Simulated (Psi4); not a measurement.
**CH3N (methanimine) at HF/STO-3G**

Aim: the energy change on altering one bond length of CH3N (methanimine) at HF/STO-3G, from 2 runs. 

Program for the calculation: Psi4 1.11.

2 further runs of the same task are left out: 2 set aside as unsound or not needed.

### Step 1. The molecule

CH3N has 5 atoms, charge 0, and is taken as a singlet. SMILES: `C=N`. The shape is that of a PBE0-D4/def2-TZVP optimisation.

Bond lengths: C1–N2 1.261 Å, C1–H3 1.096 Å, C1–H4 1.092 Å, N2–H5 1.021 Å. Angles: C1–N2–H5 111.0°, N2–C1–H3 124.9°, N2–C1–H4 118.8°, H3–C1–H4 116.3°.

### Step 2. Energy and gradient at HF/STO-3G

calc.py reads:

```python
import psi4

psi4.set_memory('1600 MB')
psi4.set_num_threads(1)
psi4.set_output_file('output.dat', False)

geom = psi4.geometry("""
0 1
C     -0.07029781    -0.73037915     0.07180959
N      1.17767732     1.23644780    -0.42688913
H     -2.06017942    -0.75702429     0.64760914
H      0.86454970    -2.56416938    -0.06840809
H      0.08825021     2.81531398    -0.22412152
units bohr
symmetry c1
""")

psi4.set_options({
    'basis': 'STO-3G',
    'puream': True,
    'e_convergence': 1e-09,
    'd_convergence': 1e-08,
    'scf_type': 'pk',
})

result = psi4.gradient('scf')
print('gradient / Eh bohr^-1')
print(result.np.round(6))
for k, v in sorted(psi4.core.scalar_variables().items()):
    print(f'{k:45s} {v:18.10f}')
```

Command:

```
$ python calc.py
```

output.dat:

```text
[...]
  Running in c1 symmetry.
[...]
  Nuclear repulsion =   33.051917221447297
[...]
  Multiplicity = 1
[...]
  Nalpha       = 8
  Nbeta        = 8
[...]
    Number of basis functions: 13
[...]
   @RHF iter   1:   -92.76928940093059   -1.47183e+00   2.12818e-02 DIIS/ADIIS
[...]
   @RHF iter  10:   -92.82195098066205   -9.94760e-14   1.80493e-09 DIIS
[...]
    Orbital Energies [Eh]
    ---------------------
    Doubly Occupied:
       1A    -15.342725     2A    -11.082537     3A     -1.165380
       4A     -0.793787     5A     -0.634986     6A     -0.548544
       7A     -0.396009     8A     -0.358143
[...]
  @RHF Final Energy:   -92.82195098066205
   => Energetics <=
    Nuclear Repulsion Energy =             33.0519172214472974
    One-Electron Energy =                -191.1035142578479906
    Two-Electron Energy =                  65.2296460557386411
    Total Energy =                        -92.8219509806620522
[...]
 Multipole Moments:
 ------------------------------------------------------------------------------------
     Multipole            Electronic (a.u.)      Nuclear  (a.u.)        Total (a.u.)
 ------------------------------------------------------------------------------------
 L = 1.  Multiply by 2.5417464519 to convert [e a0] to [Debye]
 Dipole X            :          0.6072603           -1.2954626           -0.6882023
 Dipole Y            :          0.5966900           -0.6646495           -0.0679596
 Dipole Z            :         -0.2172436            0.4205186            0.2032750
 Magnitude           :                                                    0.7208062
[...]
  -Total Gradient:
     Atom            X                  Y                   Z
    ------   -----------------  -----------------  -----------------
       1        0.013898059830     0.014596450924    -0.005040496184
       2       -0.030517759380     0.006154295302     0.008369372806
       3       -0.004127600560     0.002194784178     0.001037012623
       4        0.002779109026    -0.001255781758    -0.000713079098
       5        0.017968191084    -0.021689748646    -0.003652810146
[...]
```

On the terminal:

```text
gradient / Eh bohr^-1
[[ 0.013898  0.014596 -0.00504 ]
 [-0.030518  0.006154  0.008369]
 [-0.004128  0.002195  0.001037]
 [ 0.002779 -0.001256 -0.000713]
 [ 0.017968 -0.02169  -0.003653]]
CURRENT ENERGY                                    -92.8219509807
CURRENT REFERENCE ENERGY                          -92.8219509807
DD SOLVATION ENERGY                                 0.0000000000
HF KINETIC ENERGY                                  92.1320922099
HF POTENTIAL ENERGY                              -184.9540431905
HF TOTAL ENERGY                                   -92.8219509807
HF VIRIAL RATIO                                     2.0074877142
NUCLEAR REPULSION ENERGY                           33.0519172214
ONE-ELECTRON ENERGY                              -191.1035142578
PCM POLARIZATION ENERGY                             0.0000000000
PE ENERGY                                           0.0000000000
SCF ITERATION ENERGY                              -92.8219509807
SCF ITERATIONS                                     10.0000000000
SCF TOTAL ENERGY                                  -92.8219509807
TWO-ELECTRON ENERGY                                65.2296460557
```

It took 2.8 s on 1 thread of Intel Xeon Platinum 8175M at 2.50GHz (Skylake/Cascade Lake), shared host; peak memory 0.18 GiB.

### Step 3. The distorted shape

input.dat reads:

```
memory 1.6 GB

molecule m {
  C     -0.235299    -0.698706     0.117161
  N      0.623200     0.654300    -0.225900
  H     -1.288299    -0.712806     0.421861
  H      0.259401    -1.669106     0.042961
  H      0.046700     1.489800    -0.118600
  symmetry c1
  no_reorient
  no_com
}

set globals {
  basis STO-3G
  reference rhf
  puream true
  e_convergence 1e-09
  d_convergence 1e-08
  scf_type pk
}

result, w = gradient("scf", return_wfn=True)
oeprop(w, "WIBERG_LOWDIN_INDICES", "QUADRUPOLE", "DIPOLE")
```

Command:

```
$ psi4 -n 1 input.dat output.dat
```

output.dat:

```text
[...]
  Running in c1 symmetry.
[...]
  Nuclear repulsion =   28.164236005554532
[...]
  Multiplicity = 1
[...]
  Nalpha       = 8
  Nbeta        = 8
[...]
    Number of basis functions: 13
[...]
   @RHF iter   1:   -92.53924334379288   -1.80060e+00   3.43412e-02 DIIS/ADIIS
[...]
   @RHF iter  11:   -92.68883855864762   -1.27898e-13   3.37758e-09 DIIS
[...]
    Orbital Energies [Eh]
    ---------------------
    Doubly Occupied:
       1A    -15.312693     2A    -11.068408     3A     -1.025155
       4A     -0.819813     5A     -0.571460     6A     -0.497383
       7A     -0.351829     8A     -0.268554
[...]
  @RHF Final Energy:   -92.68883855864762
   => Energetics <=
    Nuclear Repulsion Energy =             28.1642360055545318
    One-Electron Energy =                -181.8755588969570454
    Two-Electron Energy =                  61.0224843327548996
    Total Energy =                        -92.6888385586476176
[...]
  -Total Gradient:
     Atom            X                  Y                   Z
    ------   -----------------  -----------------  -----------------
       1       -0.121690348884    -0.227930710751     0.051178252412
       2        0.085406684617     0.259789700645    -0.042961910258
       3       -0.004188611701    -0.006025363988     0.001633734870
       4       -0.005192120236    -0.007046482275     0.001994300306
       5        0.045664396205    -0.018787143630    -0.011844377329
[...]
 Multipole Moments:
 ------------------------------------------------------------------------------------
     Multipole            Electronic (a.u.)      Nuclear  (a.u.)        Total (a.u.)
 ------------------------------------------------------------------------------------
 L = 1.  Multiply by 2.5417464519 to convert [e a0] to [Debye]
 Dipole X            :         -4.4734886            3.7197520           -0.7537365
 Dipole Y            :          0.7180356           -0.9528906           -0.2348550
 Dipole Z            :          1.2395001           -1.0055459            0.2339541
 Magnitude           :                                                    0.8234137
 L = 2.  Multiply by 1.3450342976 to convert [e a0^2] to [Debye ang]
 Quadrupole XX       :        -26.9590027           17.0697809           -9.8892219
 Quadrupole XY       :        -16.2923741           15.6971883           -0.5951858
[...]
```

Wall time 3.3 s (1 thread of Intel Xeon Platinum 8175M at 2.50GHz (Skylake/Cascade Lake), shared host); peak memory 0.18 GiB.

### Step 4. Summary of results

Level: HF/STO-3G.

| quantity | value |
| --- | --- |
| first shape: total energy | -92.82195 Eh |
| first shape: dipole moment | 1.83 D |
| first shape: HOMO energy | -9.75 eV |
| first shape: LUMO energy | 8.13 eV |
| first shape: HOMO–LUMO gap | 17.88 eV |
| first shape: largest force on an atom | 1.658 eV/Å |
| distorted shape: total energy | -92.68884 Eh |
| distorted shape: dipole moment | 2.09 D |
| distorted shape: HOMO energy | -7.31 eV |
| distorted shape: LUMO energy | 5.12 eV |
| distorted shape: HOMO–LUMO gap | 12.43 eV |
| distorted shape: largest force on an atom | 14.235 eV/Å |
| energy change with the C1–N2 bond stretched from 1.261 to 1.639 Å | 3.622 eV |

In words: With the C1–N2 bond stretched from 1.261 to 1.639 Å the energy rises by 3.62 eV (84 kcal/mol). The first shape isn't relaxed at this level, so the change isn't measured from a minimum. The minimal basis adds a large error of its own. The largest force (first shape) is 1.66 eV/Å: the shape isn't a stationary point for this species at this level.
